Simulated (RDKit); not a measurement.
# One shape, several levels: C3H7OP (SMILES O=[PH]1CCC1)

Wanted: a comparison of 3 runs (MMFF94, UFF, extended Hückel) of C3H7OP. Input form: a Python script.

The calculation is run with RDKit 2026.09.1.

1 further run of the same task is left out (set aside as unsound or not needed).

## (1) The structure to begin with

C3H7OP: 12 atoms, total charge 0, spin state singlet. As SMILES, `O=[PH]1CCC1`. The coordinates come from a GFN2-xTB relaxation.

Bond lengths: O1–P2 1.462 Å, P2–C3 1.846 Å, C3–C4 1.541 Å, P2–C5 1.845 Å, C4–C5 1.541 Å, P2–H6 1.394 Å, C3–H7 1.091 Å, C3–H8 1.087 Å, C4–H9 1.089 Å, C4–H10 1.089 Å, C5–H11 1.087 Å, C5–H12 1.091 Å. Some angles: O1–P2–C3 123.2°, O1–P2–C5 123.0°, C3–P2–C5 77.9°, P2–C3–C4 89.3°, C3–C4–C5 97.6°, P2–C5–C4 89.3°, O1–P2–H6 114.6°, C3–P2–H6 105.9°, C5–P2–H6 106.1°, P2–C3–H7 108.8°.

## (2) A single-point energy at MMFF94 (run 1)

mol.xyz reads:

```xyz
12

O     -1.615010     1.780210     0.998690
P     -0.401290     1.012880     0.724850
C     -0.344480    -0.831830     0.752920
C      0.536790    -0.804590    -0.511160
C      0.174810     0.617090    -0.982760
H      0.727010     1.441220     1.422800
H     -1.343890    -1.218460     0.546190
H      0.067040    -1.353150     1.613820
H      0.318830    -1.590180    -1.232420
H      1.590650    -0.862010    -0.243400
H      0.977360     1.191650    -1.438170
H     -0.687820     0.617170    -1.651360
```

ff.py reads:

```python
# MMFF94 energy with RDKit
import json
import numpy as np
from rdkit import Chem
from rdkit.Chem import AllChem
from rdkit.Chem import rdDetermineBonds

molecule = Chem.MolFromXYZFile("mol.xyz")
rdDetermineBonds.DetermineBonds(molecule, charge=0)
print("perceived SMILES:", Chem.MolToSmiles(Chem.RemoveHs(molecule)))
symbols = [a.GetSymbol() for a in molecule.GetAtoms()]
start = molecule.GetConformer().GetPositions().copy()

props = AllChem.MMFFGetMoleculeProperties(molecule, mmffVariant="MMFF94")
ff = AllChem.MMFFGetMoleculeForceField(molecule, props)
e = ff.CalcEnergy()
g = np.array(ff.CalcGrad()).reshape(-1, 3)
print(f"MMFF94 energy {e:.5f} kcal/mol, gradient norm {np.linalg.norm(g):.4f} kcal/mol/angstrom")
print("atom  type  charge   gradient")
for i, a in enumerate(symbols):
    print(f"{a:<2}{i + 1:<3} {props.GetMMFFAtomType(i):4d} {props.GetMMFFPartialCharge(i):8.4f}  " + " ".join(f"{c:9.4f}" for c in g[i]))
names = ["Bond", "Angle", "StretchBend", "Oop", "Torsion", "VdW", "Ele"]
terms = []
for name in names:
    for other in names:
        getattr(props, f"SetMMFF{other}Term")(other == name)
    terms.append(AllChem.MMFFGetMoleculeForceField(molecule, props).CalcEnergy())
    print(f"{name:<12} {terms[-1]:11.5f} kcal/mol")
json.dump(dict(symbols=symbols, start=start.tolist(), energy=e, gradient=g.tolist(), charges_other=[props.GetMMFFPartialCharge(i) for i in range(len(symbols))], atom_types=[str(props.GetMMFFAtomType(i)) for i in range(len(symbols))], energy_term_names=names, energy_terms=terms), open("results.json", "w"))
```

Started as:

```
$ python ff.py
```

Log:

```text
perceived SMILES: O=[PH]1CCC1
MMFF94 energy 43.50479 kcal/mol, gradient norm 176.2990 kcal/mol/angstrom
atom  type  charge   gradient
O 1     32  -0.7000    55.5649   18.4682   31.9741
P 2     25   0.7982  -133.7811   40.0488   -6.8992
C 3     20  -0.0310    49.2647  -25.9402    1.8603
C 4     20   0.0000    -4.4531  -17.7110  -16.1901
C 5     20  -0.0310    52.4417  -17.5598   -7.8688
H 6     71  -0.0362    -8.8564    1.0153   -1.7262
H 7      5   0.0000     2.4963    3.7162   -1.8254
H 8      5   0.0000    -2.8323   -2.7601   -4.0918
H 9      5   0.0000    -0.7251    3.1198    2.3669
H 10     5   0.0000    -6.2562    3.0002    0.6779
H 11     5   0.0000    -3.3269   -3.7402   -3.0123
H 12     5   0.0000     0.4635   -1.6572    4.7347
Bond             1.76765 kcal/mol
Angle           36.87156 kcal/mol
StretchBend     -1.19347 kcal/mol
Oop              0.00000 kcal/mol
Torsion          5.68697 kcal/mol
VdW              0.37208 kcal/mol
Ele              0.00000 kcal/mol
```

It took 0.18 s on 1 thread of Intel Xeon Platinum 8488C (Sapphire Rapids), shared host.

## (3) The energy at UFF (run 2)

mol.sdf reads:

```

     RDKit          3D

 12 12  0  0  0  0  0  0  0  0999 V2000
   -1.6150    1.7802    0.9987 O   0  0  0  0  0  0  0  0  0  0  0  0
   -0.4013    1.0129    0.7248 P   0  0  0  0  0  5  0  0  0  0  0  0
   -0.3445   -0.8318    0.7529 C   0  0  0  0  0  0  0  0  0  0  0  0
    0.5368   -0.8046   -0.5112 C   0  0  0  0  0  0  0  0  0  0  0  0
    0.1748    0.6171   -0.9828 C   0  0  0  0  0  0  0  0  0  0  0  0
    0.7270    1.4412    1.4228 H   0  0  0  0  0  0  0  0  0  0  0  0
   -1.3439   -1.2185    0.5462 H   0  0  0  0  0  0  0  0  0  0  0  0
    0.0670   -1.3532    1.6138 H   0  0  0  0  0  0  0  0  0  0  0  0
    0.3188   -1.5902   -1.2324 H   0  0  0  0  0  0  0  0  0  0  0  0
    1.5906   -0.8620   -0.2434 H   0  0  0  0  0  0  0  0  0  0  0  0
    0.9774    1.1917   -1.4382 H   0  0  0  0  0  0  0  0  0  0  0  0
   -0.6878    0.6172   -1.6514 H   0  0  0  0  0  0  0  0  0  0  0  0
  2  1  2  0
  3  2  1  0
  4  3  1  0
  5  4  1  0
  5  2  1  0
  6  2  1  0
  7  3  1  0
  8  3  1  0
  9  4  1  0
 10  4  1  0
 11  5  1  0
 12  5  1  0
M  END
$$$$
```

ff.py reads:

```python
import json
import numpy as np
from rdkit import Chem
from rdkit.Chem import AllChem

molecule = Chem.MolFromMolFile("mol.sdf", removeHs=False)
symbols = [a.GetSymbol() for a in molecule.GetAtoms()]
start = molecule.GetConformer().GetPositions().copy()

ff = AllChem.UFFGetMoleculeForceField(molecule)
e = ff.CalcEnergy()
g = np.array(ff.CalcGrad()).reshape(-1, 3)
print(f"UFF energy {e:.5f} kcal/mol, gradient norm {np.linalg.norm(g):.4f} kcal/mol/angstrom")
json.dump(dict(symbols=symbols, start=start.tolist(), energy=e, gradient=g.tolist()), open("results.json", "w"))
```

Started as:

```
$ python ff.py
```

Log:

```text
UFF energy 83.36655 kcal/mol, gradient norm 159.0060 kcal/mol/angstrom
```

It took 0.16 s on 1 thread of Intel Xeon Platinum 8488C (Sapphire Rapids), shared host.

## (4) Energy and one-electron properties at extended Hückel (run 3)

mol.xyz is that of step 2.

ff.py reads:

```python
import json
import numpy as np
from rdkit import Chem
from rdkit.Chem import AllChem
from rdkit.Chem import rdDetermineBonds
from rdkit.Chem import rdEHTTools

mol = Chem.MolFromXYZFile("mol.xyz")
symbols = [a.GetSymbol() for a in mol.GetAtoms()]
start = mol.GetConformer().GetPositions().copy()

ok, res = rdEHTTools.RunMol(mol, keepOverlapAndHamiltonianMatrices=True)
if not ok:
    raise RuntimeError("the extended Hueckel run failed")
eps = np.array(res.GetOrbitalEnergies())
nel = res.numElectrons
homo = (nel + 1) // 2 - 1
print(f"{res.numOrbitals} orbitals, {nel} valence electrons, sum of one-electron energies {res.totalEnergy:.4f} eV")
for i in range(max(0, homo - 5), min(len(eps), homo + 6)):
    print(f"{i + 1:4d} {eps[i]:10.4f} eV", "(HOMO)" if i == homo else "(LUMO)" if i == homo + 1 else "")
q = np.array(res.GetAtomicCharges())
print("Mulliken charges:", " ".join(f"{a}{i + 1}={c:+.3f}" for i, (a, c) in enumerate(zip(symbols, q))))
op = res.GetReducedOverlapPopulationMatrix()
pairs = [(k, i, op[i * (i + 1) // 2 + k]) for i in range(len(symbols)) for k in range(i) if abs(op[i * (i + 1) // 2 + k]) > 0.1]
print("reduced overlap populations above 0.1")
for k, i, p in pairs:
    print(f"  {symbols[k]}{k + 1}-{symbols[i]}{i + 1} {p:7.3f}")
json.dump(dict(symbols=symbols, start=start.tolist(), energy=res.totalEnergy * 23.060548, homo=eps[homo], lumo=eps[homo + 1] if homo + 1 < len(eps) else None, orbital_energies=eps.round(4).tolist(), charges_mulliken=q.tolist(), bond_orders=[[k + 1, i + 1, round(p, 4)] for k, i, p in pairs], nel=nel), open("results.json", "w"))
```

Started as:

```
$ python ff.py
```

Log:

```text
27 orbitals, 30 valence electrons, sum of one-electron energies -551.2507 eV
  10   -15.2938 eV
  11   -14.7080 eV
  12   -14.3495 eV
  13   -13.9457 eV
  14   -13.0463 eV
  15   -12.9305 eV (HOMO)
  16     1.3303 eV (LUMO)
  17     1.7702 eV
  18     1.9121 eV
  19     4.3174 eV
  20     5.9050 eV
Mulliken charges: O1=-1.341 P2=+1.538 C3=-0.184 C4=+0.026 C5=-0.184 H6=-0.014 H7=+0.042 H8=+0.027 H9=+0.005 H10=+0.015 H11=+0.027 H12=+0.043
reduced overlap populations above 0.1
  O1-P2   0.709
  P2-C3   0.710
  C3-C4   0.695
  P2-C5   0.710
  C3-C5  -0.108
  C4-C5   0.695
  P2-H6   0.776
  C3-H7   0.782
  C3-H8   0.794
  C4-H9   0.797
  C4-H10   0.802
  C5-H11   0.794
  C5-H12   0.782
```

Run time: 0.18 s. Hardware: 1 thread of Intel Xeon Platinum 8488C (Sapphire Rapids), shared host.

Atomic charges (e):

```tsv
atom	Mulliken
O1	-1.341
P2	+1.538
C3	-0.184
C4	+0.026
C5	-0.184
H6	-0.014
H7	+0.042
H8	+0.027
H9	+0.005
H10	+0.015
H11	+0.027
H12	+0.043
```

## (5) The series

```tsv
run	level	task	energy (Eh)	largest force (eV/Å)	wall time
1	MMFF94	energy	0.069329	6.063	0.18 s
2	UFF	energy	0.132853	4.571	0.16 s
3	extended Hückel	properties	-20.258091	–	0.18 s
```

## (6) What came out

| quantity | value |
| --- | --- |
| run 3: sum of orbital energies | -20.25809 Eh |
| run 3: HOMO energy | -12.93 eV |
| run 3: LUMO energy | 1.33 eV |
| run 3: HOMO–LUMO gap | 14.26 eV |

In words: Force-field and semi-empirical energies have zeros of their own, so their totals don't compare. All runs together took 0.52 s, the longest 0.18 s.
